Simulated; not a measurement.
## A barrier at the coupled-cluster level

Start structure (CH4AlF, closed shell), relaxed at PBE0-D4/def2-TZVP:

Al1  (-0.298, -0.881, -0.450)
F2  (-1.595, -1.647, 0.235)
H3  (0.326, -1.597, -1.713)
C4  (0.305, 0.777, 0.351)
H5  (0.600, 0.621, 1.394)
H6  (1.158, 1.206, -0.180)
H7  (-0.497, 1.521, 0.362)
(Å)

The step: CH₄AlF ([CH3][AlH][F]) → CH₃Al ([CH3][Al]) + HF; bonds formed: F2–H3; bonds broken: Al1–F2, Al1–H3. Basis: def2-TZVPP and def2-QZVPP; cores frozen in the correlated methods. Extrapolation: Hartree–Fock as exp(−7.88 √X), correlation as X^−2.97. Energies below are by CCSD(T) at an estimated basis limit (MP2 extrapolated from triple and quadruple zeta, plus CCSD(T) − MP2 in triple zeta).

(1) What are the electronic barrier and the energy of the step, from the start structure to the end structure? (To be estimated.)

No T1 diagnostic of these runs exceeds 0.015. The restricted Hartree–Fock reference is unstable towards an unrestricted one at one or more of these structures.

## Answers

(1) Computed: Barrier 345.1 kJ/mol; step energy 289.8 kJ/mol (uphill); reverse barrier, their difference, 55.3 kJ/mol. Barrier and step energy count from the start structure, the reverse barrier from the end structure.

The saddle point: One imaginary mode of 1228i cm⁻¹.
```json
{"pair": "F2–H3", "start (Å)": "2.74", "saddle (Å)": "1.18", "end (Å)": "0.93"}
{"pair": "Al1–F2", "start (Å)": "1.65", "saddle (Å)": "1.94", "end (Å)": "2.64"}
{"pair": "Al1–H3", "start (Å)": "1.58", "saddle (Å)": "1.74", "end (Å)": "2.60"}
```

Zero-point energy (harmonic, PBE0-D4): ZPE is 116.4 kJ/mol at the start and 106.9 kJ/mol at the saddle, so the barrier goes from 345.1 to 335.7 kJ/mol.

Labels in which every atom is bracketed show which atoms are joined, not bond orders.

For scale, one of the runs: CCSD(T)/def2-TZVPP, 160 basis functions (an equivalent command: `dft run in.yaml --threads 2`). The run took 22 s on 2 CPU threads (shared host), with 1.1 GiB of host memory at its peak.
